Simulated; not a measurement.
# Cost against result

Saddle point of CH$_{3}$FO$_{2}$S, closed shell (CH₂O₂S ([OH][C]([OH])[S]) + HF → CH₂O₂S ([O][C]([OH])[SH]) + HF; bonds formed: H1–F7, S5–H6; bonds broken: H1–O2, H6–F7), PBE0-D4/def2-TZVP structure:

```xyz
8
angstrom
H 0.1678 0.6643 1.1416
O -0.4986 -0.2036 0.8161
C -0.2507 -0.4435 -0.4006
O -0.9193 -1.4183 -0.9745
S 0.8801 0.4027 -1.3376
H 1.1548 1.2428 -0.0568
F 0.9853 1.5551 1.1276
H -1.5193 -1.7994 -0.3159
```

Barriers are electronic and count from the start structure reached by relaxing down the imaginary mode.

Computed with an electronic-structure code (basis: as named in each row); correlated methods freeze the cores. B3LYP uses VWN-RPA correlation. Extrapolation: Hartree–Fock as exp(−7.88 √X), correlation as X^−2.97.

Times are rough, for one single point on 4 threads of a shared host (Arm Neoverse V1).

The estimate by CCSD(T) at an estimated basis limit (MP2 extrapolated from triple and quadruple zeta, plus CCSD(T) − MP2 in triple zeta) is 39.1 kJ/mol.

```json
{"method": "HF", "basis": "STO-3G", "time (s)": "under 1", "barrier (kJ/mol)": "32.9", "method less estimate": "-6.2"}
{"method": "PBE-D4", "basis": "STO-3G", "time (s)": "under 1", "barrier (kJ/mol)": "-104.7", "method less estimate": "-143.8"}
{"method": "SPW92", "basis": "def2-SVP", "time (s)": "under 1", "barrier (kJ/mol)": "-8.3", "method less estimate": "-47.4"}
{"method": "B3LYP-D4", "basis": "6-31G", "time (s)": "under 1", "barrier (kJ/mol)": "31.4", "method less estimate": "-7.7"}
{"method": "PBE-D4", "basis": "def2-SVP", "time (s)": "under 1", "barrier (kJ/mol)": "8.5", "method less estimate": "-30.6"}
{"method": "PBE0-D4", "basis": "def2-SVP", "time (s)": "under 1", "barrier (kJ/mol)": "22.3", "method less estimate": "-16.8"}
{"method": "SPW92", "basis": "def2-TZVPP", "time (s)": "under 1", "barrier (kJ/mol)": "-2.6", "method less estimate": "-41.7"}
{"method": "PBE-D4", "basis": "def2-TZVPP", "time (s)": "1", "barrier (kJ/mol)": "14.2", "method less estimate": "-24.9"}
{"method": "BLYP-D4", "basis": "def2-TZVPP", "time (s)": "2", "barrier (kJ/mol)": "21.2", "method less estimate": "-17.9"}
{"method": "B3LYP-D4", "basis": "def2-TZVPP", "time (s)": "2", "barrier (kJ/mol)": "29.8", "method less estimate": "-9.3"}
{"method": "BHLYP-D4", "basis": "def2-TZVPP", "time (s)": "2", "barrier (kJ/mol)": "43.4", "method less estimate": "4.3"}
{"method": "PBE0-D4", "basis": "def2-TZVPP", "time (s)": "2", "barrier (kJ/mol)": "26.2", "method less estimate": "-12.9"}
{"method": "CAM-B3LYP-D4", "basis": "def2-TZVPP", "time (s)": "2", "barrier (kJ/mol)": "29.2", "method less estimate": "-9.9"}
{"method": "r2SCAN-D4", "basis": "def2-TZVPP", "time (s)": "3", "barrier (kJ/mol)": "19.0", "method less estimate": "-20.1"}
{"method": "CCSD(T)", "basis": "def2-SVP", "time (s)": "3", "barrier (kJ/mol)": "37.6", "method less estimate": "-1.5"}
{"method": "wB97M-V", "basis": "def2-SVP", "time (s)": "4", "barrier (kJ/mol)": "31.4", "method less estimate": "-7.7"}
{"method": "r2SCAN0-D4", "basis": "def2-TZVPP", "time (s)": "4", "barrier (kJ/mol)": "29.1", "method less estimate": "-10.1"}
{"method": "RPA on PBE", "basis": "def2-TZVPP", "time (s)": "4", "barrier (kJ/mol)": "33.1", "method less estimate": "-6.1"}
{"method": "B2PLYP", "basis": "def2-TZVPP", "time (s)": "4", "barrier (kJ/mol)": "32.8", "method less estimate": "-6.3"}
{"method": "PBE-QIDH", "basis": "def2-TZVPP", "time (s)": "4", "barrier (kJ/mol)": "33.4", "method less estimate": "-5.7"}
{"method": "wB97X-V", "basis": "def2-TZVPP", "time (s)": "5", "barrier (kJ/mol)": "31.3", "method less estimate": "-7.9"}
{"method": "B97M-V", "basis": "def2-TZVPP", "time (s)": "6", "barrier (kJ/mol)": "35.0", "method less estimate": "-4.1"}
{"method": "wB97M-V", "basis": "def2-TZVPP", "time (s)": "6", "barrier (kJ/mol)": "35.6", "method less estimate": "-3.6"}
{"method": "MP2", "basis": "def2-QZVPP", "time (s)": "13", "barrier (kJ/mol)": "34.6", "method less estimate": "-4.5"}
{"method": "CCSD(T)", "basis": "def2-TZVPP", "time (s)": "91", "barrier (kJ/mol)": "37.5", "method less estimate": "-1.6"}
```

All methods are single points on the PBE0-D4 structures; a negative value means that the method puts the saddle structure below the start.

No T1 diagnostic of these runs exceeds 0.016.

Labels in which every atom is bracketed show which atoms are joined, not bond orders.
